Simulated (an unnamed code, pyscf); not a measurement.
H₃C–S–CH₃ (SMILES CSC) → CH₄ (SMILES C) + H₂C=S (SMILES C=S), an elimination on the singlet surface: C–S, C–H broken, C–H formed. PySCF, gas phase, ωB97X-D3(BJ)/def2-SVP geometries. Wave-function energies: unnamed code, frozen core, RHF references. In kJ/mol, from the reactant's lowest minimum found.

```json
[
 {"level": "M06-2X/def2-TZVP", "barrier": "388.90", "reaction energy": "+105.04"},
 {"level": "ωB97X-D3(BJ)/def2-TZVP", "barrier": "406.74", "reaction energy": "+115.53"},
 {"level": "CCSD(T)/cc-pV(D+d)Z", "barrier": "345.54", "reaction energy": "+76.18"},
 {"level": "CCSDT(Q)/cc-pV(D+d)Z", "barrier": "?", "reaction energy": "?"},
 {"level": "CCSD(T)/cc-pV(T+d)Z", "barrier": "350.28", "reaction energy": "+89.22"},
 {"level": "CCSD(T)/cc-pV(Q+d)Z", "barrier": "?", "reaction energy": "+93.84"}
]
```

Task: What belongs in the gaps?

Result: 
- CCSDT(Q)/cc-pV(D+d)Z, barrier: 341.48
- CCSDT(Q)/cc-pV(D+d)Z, reaction energy: +75.32
- CCSD(T)/cc-pV(Q+d)Z, barrier: 353.52

In cc-pV(D+d)Z, going from CCSD(T) to CCSDT(Q) shifts the barrier by -4.06 and the reaction energy by -0.86 kJ/mol. With HF in the quadruple-zeta basis and the correlation energy extrapolated as X⁻³ from X = 3, 4, CCSD(T) gives 355.93 and +97.48; adding the double-zeta shift gives ΔE‡ = 351.87 and ΔE = +96.62 kJ/mol, without core correlation, relativity or geometry relaxation at these levels. On the reactant side the descent stops short of the minimum (dimethyl sulfide has only one distinct conformer), 8.31 kJ/mol over the lowest minimum found and 398.44 kJ/mol under the saddle at ωB97X-D3(BJ). The same reactants have a lower exit, to CH₃• + H₃C–S• (no saddle counted: cutting one bond costs +328.76 kJ/mol at ωB97M-D3(BJ), against +387.46 kJ/mol here). This is the saddle that the search found; another between the same sides may lie lower. A restricted solution here is unstable towards spin polarisation, so biradical character is likely and single-reference numbers are less safe. The largest closed-shell T1 diagnostic is 0.030, which may signal static correlation.
